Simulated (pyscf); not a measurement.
## Routes from H₂N–Si(Cl)(Cl)–Cl + H•

Candidate steps break at most two bonds and form at most two. Each was searched with GFN2-xTB (tblite) first. Single points on ωB97X-D3(BJ)/def2-SVP structures (PySCF, gas phase). Energies: ωB97M-D3(BJ)/def2-TZVP, kcal/mol, from the separated reactants, doublet surface; ΔG‡ with ideal gas, 1 atm, RRHO with modes under 100 cm⁻¹ raised to 100, one conformer, R ln 2 for chiral ones without a mode under 150 cm⁻¹.

| products | type | ΔE‡ | ΔE | ΔG‡ 298 K | ΔG‡ 900 K | ν‡ (cm⁻¹) |
|---|---|---|---|---|---|---|
| Cl–Si•(Cl)–Cl + NH₃ | substitution at N | 19.5 | +0.3 | 28.4 | 45.3 | 1756i |
| H₂N–Si•(Cl)–Cl + HCl | atom transfer | 22.0 | +7.6 | 28.4 | 41.7 | 705i |

Row 1: On the product side the descent ends in a bound adduct, 10.6 kcal/mol under the separated species and 31.8 kcal/mol under the saddle at ωB97X-D3(BJ)/def2-TZVP. 

Candidates for which no direct saddle was found, with how the search ended (this doesn't prove that none exists):
- •HN–Si(Cl)(Cl)–Cl + H₂, by H• binding to N while both H atoms already on N leave as H₂ (not plain H abstraction, which is not covered here): saddle found joins the same species on both sides
- NH₂ + Cl–SiH(Cl)–Cl: saddle search did not converge

Plain bond fissions and candidates not yet searched are not listed, and one of them may be faster. Each barrier is that of the saddle found; lower ones may exist.
